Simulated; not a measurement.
C₅. The state is a singlet with charge 0. Geometry PBE-D4/def2-SVP, basis def2-TZVP.

```tsv
atom	x (Å)	y (Å)	z (Å)
C1	0.001	0.000	0.000
C2	-0.439	0.982	2.372
C3	0.437	-0.983	-2.372
C4	0.218	-0.488	-1.183
C5	-0.218	0.489	1.183
```

| run | HOMO (eV) | LUMO (eV) |
| --- | --- | --- |
| A | -7.94 | -5.67 |
| B | -9.94 | -3.95 |
| C | -8.37 | -5.61 |
| D | -9.25 | -4.92 |
| E | -7.91 | -5.58 |
| F | -8.00 | -5.92 |

The structure comes from a short search, and lower isomers may exist.

Question: The runs used BHLYP, LDA (SPW92), PBE, PBE0, r2SCAN, revPBE. Estimate which is which.

Answer: A PBE (0 % exact exchange); B BHLYP (50 % exact exchange); C r2SCAN (0 % exact exchange); D PBE0 (25 % exact exchange); E revPBE (0 % exact exchange); F LDA (SPW92) (0 % exact exchange). Exact exchange lowers occupied and raises empty levels; among semilocal functionals meta-GGAs tend to open the gap a little, and such runs are hard to tell apart. The gap grows from 2.08 eV (LDA (SPW92)) to 5.99 eV (BHLYP).

Time and hardware: 6 timed runs behind this (inputs of 5 atoms) took 0.45 to 1.6 s of wall time each (median 0.9 s), on 4 threads of Arm Neoverse V2. For example: PBE-D4/def2-TZVP single point, 0.75 s. The hosts were shared, and the program was a development build.
